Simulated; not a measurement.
Stretching the Cl1–H2 bond in HCl (multiplicity 1 held). Energies count from the point at 1.282 Å.


R- and RO- levels are restricted; in cc, def2 and unpolarised 6-31G sets they are followed outwards from rest. U- levels take the lowest unrestricted solution at each point, which mixes spins at long bonds. Levels need not reach the same state.

Frozen-core correlation.

Programs: an electronic-structure code (Gaussian orbitals).

Q: One of these levels gives 65.76 kcal/mol for the energy at R = 5.128 Å. Which one is it?
A. U-SCS-MP2/cc-pV(D+d)Z
B. R-SCS-MP2/cc-pV(D+d)Z
C. R-HF/cc-pV(D+d)Z
D. U-HF/cc-pV(D+d)Z

A: B, R-SCS-MP2/cc-pV(D+d)Z. The others give 212.22 (R-HF/cc-pV(D+d)Z), 75.84 (U-HF/cc-pV(D+d)Z), 98.57 (U-SCS-MP2/cc-pV(D+d)Z)

Doubts at one or more of the structures used: a restricted determinant that unrestricted orbitals would lower (R-HF/cc-pV(D+d)Z, R-SCS-MP2/cc-pV(D+d)Z); a spin-contaminated determinant (U-HF/cc-pV(D+d)Z, U-SCS-MP2/cc-pV(D+d)Z).

The program is a first-principles code.
